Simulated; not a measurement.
# One shape, several levels: singlet AlO+

Aim: a comparison of 6 runs (B2PLYP/6-31G, B3LYP/6-31G, PBE0/3-21G, r2SCAN/3-21G, CCSDT(Q)/6-31G, CCSDT/6-31G) of singlet AlO+. 

The results are computed with an electronic-structure code.

74 further runs of the same task are left out: 3 that didn't finish, 71 set aside as unsound or not needed.

## Step 1: The molecule

AlO+: 2 atoms, total charge +1, spin state singlet. As SMILES of the parent species, `[O]=[Al]`. Geometry: a GFN2-xTB relaxation, a rough one for these elements and not checked as a minimum. That shape belongs to the parent species and isn't relaxed for this state.

Bond lengths: O1–Al2 1.570 Å.

## Step 2: A single-point energy at B2PLYP/6-31G (run 1)

molecule.yaml reads:

```yaml
crystal:
  periodic: [false, false, false]
  atoms:
    - {symbol: O, position_ang: [0.000000, 0.000000, 0.000000]}
    - {symbol: Al, position_ang: [0.000000, 0.000000, 1.570050]}
basis:
  gaussian:
    orbitals: 6-31G
total_charge: 1
magnetization:
  spin_polarized: false
hamiltonian:
  xc: {name: B2PLYP}
correlation:
  frozen_orbitals: {Al: 5, O: 1}
accuracy: high
```

The run is started by

```
dft run molecule.yaml --threads 1 --pin off --max-ram 2610MiB --events-out events.jsonl --progress --plain --runs-dir runs
```

Output:

```text
Warning: RAYON_NUM_THREADS=1 ignored (pool sized by the plan → 1); use --threads N
Functional definition: B2PLYP
  name "B2PLYP"
  parameter a = 0.53
  parameter c = 0.27
  exchange = (1 - a)*b88_x + a*exact_x
  correlation = (1 - c)*lyp_c + c*(mp2_os + mp2_ss)
414 factors; integrals over basis functions are off by at most 2.7e-9 eV
mean field evaluation 1: about -8596.3189 eV, gradient 1.1e2 eV
mean field evaluation 2: about -8596.3297 eV, gradient 1.1e2 eV
mean field evaluation 4: about -8613.6565 eV, gradient 5.5e1 eV
mean field evaluation 8: about -8623.4118 eV, gradient 4.2e0 eV
mean field evaluation 16: about -8623.4593 eV, gradient 3.4e-4 eV
mean field evaluation 32: about -8569.3989 eV, gradient 3.4e1 eV
mean field -8623.45925488 eV, -316.9062824260 hartree, gradient 4.0e-8 eV, S^2 0.000000; 0 other end points of the search recorded, 0 dependent functions left out; unrestricted orbitals would lower it
6 core orbitals not correlated: weight in the atoms' cores, before any rotation towards them, 1.000 or more for the frozen orbitals, at most 0.000 for the correlated occupied ones
reference -8623.45927304 eV, -316.9062830938 hartree; 4, 4 occupied and 12, 12 virtual orbitals, 414 factors
second order -8.34945328 eV of doubles, -0.00000000 eV of singles
Total energy: -8625.71362543 eV, -316.9891290159 hartree
```

It took 0.4 s on 1 thread of AMD EPYC 9R45 (Zen 5), shared host.

## Step 3: A single-point energy at B3LYP/6-31G (run 2)

job.yaml reads:

```yaml
crystal:
  periodic: [false, false, false]
  atoms:
    - {symbol: O, position_ang: [0.000000, 0.000000, 0.000000]}
    - {symbol: Al, position_ang: [0.000000, 0.000000, 1.570050]}
basis:
  gaussian:
    orbitals: 6-31G
total_charge: 1
hamiltonian:
  xc: {name: B3LYP}
accuracy: high
```

The run is started by

```
dft run job.yaml --threads 1 --pin off --max-ram 2610MiB --events-out events.jsonl --progress --plain --runs-dir runs
```

Output:

```text
Warning: RAYON_NUM_THREADS=1 ignored (pool sized by the plan → 1); use --threads N
Functional definition: B3LYP
  name "B3LYP"
  parameter a0 = 0.2
  parameter ax = 0.72
  parameter ac = 0.81
  exchange = (1 - a0 - ax)*slater_x + ax*b88_x + a0*exact_x
  correlation = (1 - ac)*vwn_rpa_c + ac*lyp_c
414 factors; integrals over basis functions are off by at most 2.7e-9 eV
mean field evaluation 1: about -8596.1749 eV, gradient 1.2e2 eV
mean field evaluation 2: about -8384.2676 eV, gradient 1.9e2 eV
mean field evaluation 4: about -8624.8632 eV, gradient 5.0e1 eV
mean field evaluation 8: about -8631.1431 eV, gradient 1.5e-1 eV
mean field evaluation 16: about -8631.1419 eV, gradient 4.2e-6 eV
mean field -8631.14189778 eV, -317.1886143454 hartree, gradient 7.5e-8 eV, S^2 0.000000; 0 other end points of the search recorded, 0 dependent functions left out
reference -8631.14192609 eV, -317.1886153857 hartree; 10, 10 occupied and 12, 12 virtual orbitals, 414 factors
Total energy: -8631.14192609 eV, -317.1886153857 hartree
```

Run time: 0.32 s. Hardware: 1 thread of AMD EPYC 9R45 (Zen 5), shared host.

Runs 3 to 4 aren't shown in full; the table further down has their settings and results.

## Step 4: A single-point energy at CCSDT(Q)/6-31G (run 5)

job.yaml reads:

```yaml
basis:
  gaussian:
    orbitals: 6-31G
crystal:
  periodic: [false, false, false]
  atoms:
    - {symbol: O, position_ang: [0.000000, 0.000000, 0.000000]}
    - {symbol: Al, position_ang: [0.000000, 0.000000, 1.570050]}
total_charge: 1
correlation:
  method: ccsdt_q
  frozen_orbitals: {Al: 5, O: 1}
accuracy: high
scf:
  omitted_lower_state_checks: [cluster_reference, increment]
```

The run is started by

```
dft run job.yaml --threads 1 --pin off --max-ram 2610MiB --events-out events.jsonl --progress --plain --runs-dir runs
```

Output (excerpt; [...] marks lines left out):

```text
Warning: RAYON_NUM_THREADS=1 ignored (pool sized by the plan → 1); use --threads N
Functional definition: HF
  name "HF"
[...]
414 factors; integrals over basis functions are off by at most 2.7e-9 eV
[...]
mean field -8606.59857151 eV, -316.2866637408 hartree, gradient 5.7e-8 eV, S^2 0.000000; 5 other end points of the search recorded, 0 dependent functions left out; unrestricted orbitals would lower it
6 core orbitals not correlated: weight in the atoms' cores, before any rotation towards them, 1.000 or more for the frozen orbitals, at most 0.000 for the correlated occupied ones
reference -8606.59857151 eV, -316.2866637408 hartree; 4, 4 occupied and 12, 12 virtual orbitals, 414 factors
second order -5.44510928 eV of doubles, -0.00000000 eV of singles
cycle   1  -4.71692662 eV  change    4.6e-1 eV  update   1.8e-1
[...]
cycle  33  -5.81949757 eV  change  -1.1e-11 eV  update  1.7e-10
perturbative correction -0.07101089 eV, -0.0026096020 hartree
WARN: these amplitudes may be one of several solutions (largest doubles amplitude 0.31, level shift 1.11 eV)
Total energy: -8612.48907997 eV, -316.5031359340 hartree
Checks for a lower state left out: cluster_reference, increment
```

Run time: 0.4 s. Hardware: 1 thread of AMD EPYC 9R45 (Zen 5), shared host.

## Step 5: The energy at CCSDT/6-31G (run 6)

in.yaml reads:

```yaml
crystal:
  periodic: [false, false, false]
  atoms:
    - {symbol: O, position_ang: [0.000000, 0.000000, 0.000000]}
    - {symbol: Al, position_ang: [0.000000, 0.000000, 1.570050]}
basis:
  gaussian: {orbitals: 6-31G}
total_charge: 1
correlation: {method: ccsdt, frozen_orbitals: {Al: 5, O: 1}}
accuracy: high
scf: {omitted_lower_state_checks: [cluster_reference, increment]}
```

The run is started by

```
dft run in.yaml --threads 1 --pin off --max-ram 2610MiB --events-out events.jsonl --progress --plain --runs-dir runs
```

Output (excerpt; [...] marks lines left out):

```text
Warning: RAYON_NUM_THREADS=1 ignored (pool sized by the plan → 1); use --threads N
[... 2 set-up lines as earlier in the session ...]
[...]
414 factors; integrals over basis functions are off by at most 2.7e-9 eV
[...]
mean field -8606.59857151 eV, -316.2866637408 hartree, gradient 5.7e-8 eV, S^2 0.000000; 5 other end points of the search recorded, 0 dependent functions left out; unrestricted orbitals would lower it
6 core orbitals not correlated: weight in the atoms' cores, before any rotation towards them, 1.000 or more for the frozen orbitals, at most 0.000 for the correlated occupied ones
reference -8606.59857151 eV, -316.2866637408 hartree; 4, 4 occupied and 12, 12 virtual orbitals, 414 factors
second order -5.44510928 eV of doubles, -0.00000000 eV of singles
cycle   1  -4.71692662 eV  change    4.6e-1 eV  update   1.8e-1
[...]
cycle  33  -5.81949757 eV  change  -1.1e-11 eV  update  1.7e-10
WARN: these amplitudes may be one of several solutions (largest doubles amplitude 0.31, level shift 1.11 eV)
Total energy: -8612.41806908 eV, -316.5005263320 hartree
Checks for a lower state left out: cluster_reference, increment
```

Wall time 0.32 s (1 thread of AMD EPYC 9R45 (Zen 5), shared host).

## Step 6: The series

```csv
run,level,frozen core orbitals,energy (Eh),wall time
1,B2PLYP/6-31G,6,-316.989129,0.4 s
2,B3LYP/6-31G,–,-317.188615,0.32 s
3,PBE0/3-21G,–,-315.274349,0.24 s
4,r2SCAN/3-21G,–,-315.394648,0.96 s
5,CCSDT(Q)/6-31G,6,-316.503136,0.4 s
6,CCSDT/6-31G,6,-316.500526,0.32 s
```

## Step 7: What came out

| quantity | value |
| --- | --- |
| run 6: total energy | -316.50053 Eh |
| run 6: correlation energy (6 core orbitals frozen) | -213.9 mEh |
| run 6: T1 diagnostic | 0.054 |

In words: Totals of different functionals can't be ranked against each other. In runs 1, 5, 6 the log says that unrestricted orbitals would lower the reference, so the values rest on an unstable closed-shell determinant (other closed-shell runs at this shape may share the fault). All runs together took 2.6 s, the longest 0.96 s.
